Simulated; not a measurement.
Cohesive energy (eV/atom) of 40 elemental metals, computed with PBE (PAW) and with r²SCAN (plane waves, PAW). The set holds measured phases with no doubt noted on the run or the magnetic state but for the caveats below. 5 more of the class have both values but aren't in it, for one of these reasons: built or high-temperature cells, doubts on the run or the magnetic state, unlike cells, values of zero, layered or molecular crystals. Solids without a value at one level (not run, failed, or a magnetic order lost), or held back for tests, aren't counted.

Every twentieth of the way through the set, in order of the shift (worked out from unrounded values):

```
solid              PBE  r²SCAN  shift (eV/atom)
----------------  ----  ------  ---------------
bcc Mo            6.31    5.63            -0.68
hcp Ti            5.28    4.67            -0.61
hcp Ru            6.76    6.29            -0.46
hcp Co            5.02    4.70            -0.33
hcp Os            8.41    8.12            -0.29
bcc Fe            4.91    4.66            -0.25
bcc Ta            8.13    7.96            -0.18
fcc Pb            2.95    2.82            -0.13
fcc Ni            4.76    4.65            -0.10
bcc Cs            0.71    0.68            -0.03
bcc Rb            0.77    0.75            -0.03
bcc K             0.87    0.85            -0.02
white tin (β-Sn)  3.13    3.14            +0.01
hcp Tl            2.01    2.09            +0.08
hcp Lu            4.17    4.30            +0.13
fcc Al            3.43    3.59            +0.16
fcc Ca            1.91    2.08            +0.18
α-phase Ga        2.63    2.84            +0.21
fcc Ag            2.53    2.87            +0.34
fcc Cu            3.52    3.89            +0.37
fcc Au            3.05    3.43            +0.38
```

The shift from PBE to r²SCAN has a median of -0.03 eV/atom, and eight in ten lie between -0.47 eV/atom and +0.35 eV/atom; r²SCAN is the larger in 17 of 40. Each level is at its own cell, so the shift holds the change of volume too.

The program's runs of these crystals have no spin polarisation, but for bcc Fe, hcp Co, fcc Ni. A magnetic state wasn't tried for fcc Pd, hcp Sc, hcp Ti, hcp Y, fcc Rh with meta-GGA or hybrid levels, which favour moments.

Density-functional runs with spin start from parallel moments for bcc Fe, parallel moments for hcp Co, parallel moments for fcc Ni.

Spin–orbit coupling is left out, also for the solids with elements from indium on (bcc Ta, body-centred tetragonal In, hcp Os, bcc Ba, white tin (β-Sn), bcc W, hcp Tl, fcc Ir, hcp Re, bcc Cs and 4 more); its size isn't shown.

Free atoms are spin-polarised, in the lowest state found, which can differ between the levels (Ta: a moment of 5 μB with PBE, 3 μB with r²SCAN); at levels without +SOC their spin–orbit coupling is left out. Each level is taken at its own relaxed cell. Caveats: the cell is over a tenth larger than the published one (another phase or state, or a fault of the published cell, is possible) (PBE: hcp Tl). The program's density-functional and Hartree–Fock values are scalar-relativistic unless marked +SOC, with PAW data made under PBE.
